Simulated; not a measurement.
System: cubic perovskite BaSnO3. Method: LDA (plane waves, PAW).

Input:

Input:
```yaml
crystal:
  lattice:
    - [4.0830864181, 0.0, 0.0]
    - [0.0, 4.0830864181, 0.0]
    - [0.0, 0.0, 4.0830864181]
  atoms:
    - { symbol: Ba, position: [0.0, 0.0, 0.0] }
    - { symbol: Sn, position: [0.5, 0.5, 0.5] }
    - { symbol: O, position: [0.5, 0.0, 0.5] }
    - { symbol: O, position: [0.0, 0.5, 0.5] }
    - { symbol: O, position: [0.5, 0.5, 0.0] }
basis:
  ecutwfc: 520
  ecutrho_ratio: 4
  xc_grid: 2
kpoints:
  mp_grid: { grid: [8, 8, 8] }
hamiltonian:
  xc: lda
  dispersion: none
  pseudopotentials: { kind: paw }
scf:
  occupations: { method: fermi_dirac, width: 0.01 }
  convergence: { dr2_threshold: 0.0000000005 }
output:
  forces: true
  stress: true
  eigenvalues: true
```

The run printed, among other lines:

```
Crystal: 5 atoms, lattice volume = 68.072 Å³
Basis set: ecut = 520 eV, 1839 PW (Γ), exchange–correlation on 64×64×64 points (8 copies of the dense FFT grid, shifted against one another)
Bands: 26, of which v1, the nominal top of the filled ones, is band 21 counted from 1 (20 counted from 0)
Symmetry: 48 space group operations
Space group: Pm-3m (ITA 221), of the structure as read, at distance tolerance 4.1e-5 Å
k-points: 35 of 512
Functional: x = slater, c = lda
SCF iter   1: F=—  HF=-13329.067091 eV  |F-HF|=—  |Δ(HF+E_count)|=         —  Δρ=1.69e-2  dr2=1.70e-1
SCF iter   2: F=—  HF=-13329.019052 eV  |F-HF|=—  |Δ(HF+E_count)|=   4.80e-2  Δρ=4.73e-3  dr2=4.68e-3
  ...
SCF iter   7: F=—  HF=-13329.016870 eV  |F-HF|=—  |Δ(HF+E_count)|=   4.70e-6  Δρ=2.35e-6  dr2=4.08e-9
SCF iter   8: F=-13329.016870 eV  HF=-13329.016870 eV  |F-HF|=3.27e-11  |Δ(HF+E_count)|=  8.24e-10  Δρ=2.78e-7  dr2=6.14e-11
SCF 1 converged in 8 iterations: F = -13329.016870 eV  dr2 = 6.14e-11
SCF converged after 8 iterations
Free energy (F): -13329.016870 eV
Internal energy: -13329.016870 eV  (E = F + TS)
E sigma→0 (E₀):  -13329.016870 eV
Fermi energy:    10.804321 eV
--- Forces (eV/Å), atoms counted from 1 ---
  atom   1  Ba    -0.00000000    -0.00000000    -0.00000000
  atom   2  Sn     0.00000000     0.00000000     0.00000000
  atom   3  O      0.00000000    -0.00000000     0.00000000
  atom   4  O      0.00000000    -0.00000000    -0.00000000
  atom   5  O      0.00000000     0.00000000    -0.00000000
--- Stress (GPa, compression-positive) ---
       -0.012319       0.000000       0.000000
        0.000000      -0.012319       0.000000
        0.000000       0.000000      -0.012319
  P = ⅓ Tr σ = -0.0123 GPa (-0.123 kbar)
```

The PAW data were made under PBE.

Note: this is a single point on a fixed cubic cell, where symmetry makes the forces vanish, so they don't show whether a distorted cell lies lower.

Computing time: about 6 core-seconds (a rough figure).
